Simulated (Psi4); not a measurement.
# UHF/CBS (density fitting, extrapolation scf/jun-cc-pv[dt]z) run of C3H2O− (SMILES [O-][C]1C=C1)

Aim: the vertical electron affinity of C3H2O− at UHF/CBS (density fitting, extrapolation scf/jun-cc-pv[dt]z), from 2 runs. 

The results are computed with Psi4 1.11.

5 further runs of the same task are left out: 4 that didn't finish, 1 set aside as unsound or not needed.

### 1 Starting point

C3H2O−: 6 atoms, total charge -1, spin state doublet. SMILES: `[O-][C]1C=C1`. Geometry: relaxed at GFN2-xTB.

Bond lengths: O1–C2 1.238 Å, C2–C3 1.412 Å, C2–C4 1.410 Å, C3–C4 1.485 Å, C3–H5 1.094 Å, C4–H6 1.093 Å. Angles: O1–C2–C3 148.2°, O1–C2–C4 148.2°, C3–C2–C4 63.5°, C2–C3–C4 58.2°, C2–C4–C3 58.3°, C2–C3–H5 130.6°, C4–C3–H5 131.6°, C2–C4–H6 130.9°, C3–C4–H6 131.9°.

### 2 A single-point energy at UHF/CBS (density fitting, extrapolation scf/jun-cc-pv[dt]z)

c3h2o.xyz reads:

```xyz
6
C3H2O
O      0.414620    -1.583530     1.109650
C      0.070660    -0.676800     0.340290
C      0.291900     0.022300    -0.866390
C     -0.838520     0.357820     0.037090
H      1.152460     0.608270    -1.201790
H     -1.091120     1.271950     0.581150
```

run.py reads:

```python
import psi4

psi4.set_memory('1600 MB')
psi4.set_num_threads(1)
psi4.core.set_output_file('psi4.out', False)

with open('c3h2o.xyz') as f:
    atoms = ''.join(f.readlines()[2:])
geom = psi4.geometry('-1 2\n' + atoms + 'symmetry c1')

psi4.set_options({
    'reference': 'uhf',
    'freeze_core': True,
})

result = psi4.energy("scf/jun-cc-pv[dt]z")
print(f'scf/jun-cc-pv[dt]z energy: {result:.10f} Eh')
for k, v in sorted(psi4.core.scalar_variables().items()):
    print(f'{k:45s} {v:18.10f}')
```

Command:

```console
$ python run.py
```

psi4.out:

```text
[...]
  Running in c1 symmetry.
[...]
  Nuclear repulsion =   94.329176077235644
[...]
  Multiplicity = 2
[...]
  Nalpha       = 15
  Nbeta        = 14
[...]
    Number of basis functions: 184
[...]
   @DF-UHF iter   1:  -189.40845386012086   -7.38950e-01   2.98894e-03 ADIIS/DIIS
[...]
   @DF-UHF iter  12:  -189.52109936926598   -1.03532e-07   9.30234e-07 DIIS
[...]
   @S^2 Observed:                8.300816892E-01
[...]
    Orbital Energies [Eh]
    ---------------------
    Alpha Occupied:
       1A    -20.314214     2A    -11.111069     3A    -11.031053
       4A    -11.030371     5A     -1.134128     6A     -0.938081
       7A     -0.599662     8A     -0.517390     9A     -0.436394
      10A     -0.362958    11A     -0.353557    12A     -0.260061
      13A     -0.200380    14A     -0.175472    15A     -0.074192
    Alpha Virtual:
      16A      0.189529    17A      0.195709    18A      0.230059
      19A      0.251998    20A      0.266091    21A      0.269294
      22A      0.271211    23A      0.281180    24A      0.292186
      25A      0.330405    26A      0.393790    27A      0.410094
[...]
  @DF-UHF Final Energy:  -189.52109936926598
   => Energetics <=
    Nuclear Repulsion Energy =             94.3291760772356440
    One-Electron Energy =                -450.9066530367788346
    Two-Electron Energy =                 167.0563775902772363
    Total Energy =                       -189.5210993692659827
  UHF NO Occupations:
  HONO-2 :   13  A 1.9990500
  HONO-1 :   14  A 1.9620250
[...]
 Multipole Moments:
 ------------------------------------------------------------------------------------
     Multipole            Electronic (a.u.)      Nuclear  (a.u.)        Total (a.u.)
 ------------------------------------------------------------------------------------
 L = 1.  Multiply by 2.5417464519 to convert [e a0] to [Debye]
 Dipole X            :          0.2180743            0.0253159            0.2433902
 Dipole Y            :         -1.8540203            2.6945073            0.8404870
 Dipole Z            :          0.9661593           -0.9682148           -0.0020555
 Magnitude           :                                                    0.8750209
[...]
```

The script printed:

```text
scf/jun-cc-pv[dt]z energy: -189.5784529074 Eh
CBS CORRELATION ENERGY                              0.0000000000
CBS NUMBER                                          2.0000000000
CBS REFERENCE ENERGY                             -189.5784529074
CBS TOTAL ENERGY                                 -189.5784529074
CURRENT CORRELATION ENERGY                          0.0000000000
CURRENT ENERGY                                   -189.5784529074
CURRENT REFERENCE ENERGY                         -189.5784529074
NUCLEAR REPULSION ENERGY                           94.3291760772
```

Wall time 5.1 s (1 thread of Intel Xeon 6975P-C (Granite Rapids), shared host); peak memory 0.33 GiB.

### 3 Singlet [C3H2O]2− at the same level

job.py reads:

```python
import psi4

psi4.set_memory(1600000000)
psi4.set_num_threads(1)
psi4.set_output_file('psi4.out', False)

molecule = psi4.geometry("""
-2 1
O      0.78351825    -2.99243801     2.09693459
C      0.13352805    -1.27896664     0.64305490
C      0.55161106     0.04214089    -1.63723982
C     -1.58457315     0.67618180     0.07008994
H      2.17783377     1.14946371    -2.27105396
H     -2.06191797     2.40363714     1.09821434
units bohr
symmetry c1
""")

psi4.set_options({
    'reference': 'uhf',
    'freeze_core': True,
})

energy_value, wavefunction = psi4.energy('scf/jun-cc-pv[dt]z', molecule=molecule, return_wfn=True)
print(f'total energy {energy_value:.8f} hartree = {energy_value * 27.211386:.5f} eV')
```

Command:

```console
$ python job.py
```

psi4.out:

```text
[...]
  Running in c1 symmetry.
[...]
  Nuclear repulsion =   94.329176119616520
[...]
  Multiplicity = 1
[...]
  Nalpha       = 15
  Nbeta        = 15
[...]
    Number of basis functions: 184
[...]
   @DF-UHF iter   1:  -188.95012787054333   -2.80624e-01   4.07549e-03 DIIS/ADIIS
[...]
   @DF-UHF iter  18:  -189.28113194000852   -4.66064e-07   6.50662e-07 DIIS
[...]
   @S^2 Observed:               -1.065814104E-13
[...]
    Orbital Energies [Eh]
    ---------------------
    Alpha Occupied:
       1A    -20.201993     2A    -10.993889     3A    -10.904610
       4A    -10.903890     5A     -1.022192     6A     -0.804851
       7A     -0.442546     8A     -0.380993     9A     -0.317283
      10A     -0.237171    11A     -0.214065    12A     -0.126427
      13A     -0.044883    14A     -0.039968    15A      0.185370
    Alpha Virtual:
      16A      0.302697    17A      0.323537    18A      0.329520
      19A      0.370785    20A      0.380406    21A      0.382204
      22A      0.389452    23A      0.412010    24A      0.424974
      25A      0.457197    26A      0.520180    27A      0.545471
[...]
  @DF-UHF Final Energy:  -189.28113194000852
   => Energetics <=
    Nuclear Repulsion Energy =             94.3291761196165197
    One-Electron Energy =                -454.3216918532375530
    Two-Electron Energy =                 170.7113837936124980
    Total Energy =                       -189.2811319400085210
  UHF NO Occupations:
  HONO-2 :   13  A 2.0000000
  HONO-1 :   14  A 2.0000000
[...]
 Multipole Moments:
 ------------------------------------------------------------------------------------
     Multipole            Electronic (a.u.)      Nuclear  (a.u.)        Total (a.u.)
 ------------------------------------------------------------------------------------
 L = 1.  Multiply by 2.5417464519 to convert [e a0] to [Debye]
 Dipole X            :          2.0865267            0.0253159            2.1118426
 Dipole Y            :         -2.4084596            2.6945073            0.2860477
 Dipole Z            :          3.5217820           -0.9682148            2.5535672
 Magnitude           :                                                    3.3260198
[...]
```

The script printed:

```text
total energy -189.35956739 hartree = -5152.73628 eV
```

Run time: 5.4 s. Hardware: 1 thread of Intel Xeon 6975P-C (Granite Rapids), shared host; peak memory 0.33 GiB.

### 4 Summary of results

Level: UHF/CBS (density fitting, extrapolation scf/jun-cc-pv[dt]z).

```
                                           quantity          value
                       doublet C3H2O−: total energy  -189.57845 Eh
  doublet C3H2O−: ⟨S²⟩ of the reference determinant          0.830
                    singlet [C3H2O]2−: total energy  -189.35957 Eh
vertical electron affinity (to the singlet dianion)      -5.956 eV
```

The dianion lies 5.96 eV (137 kcal/mol) above the anion: the electron isn't bound at this level, and such a value depends on the basis. 
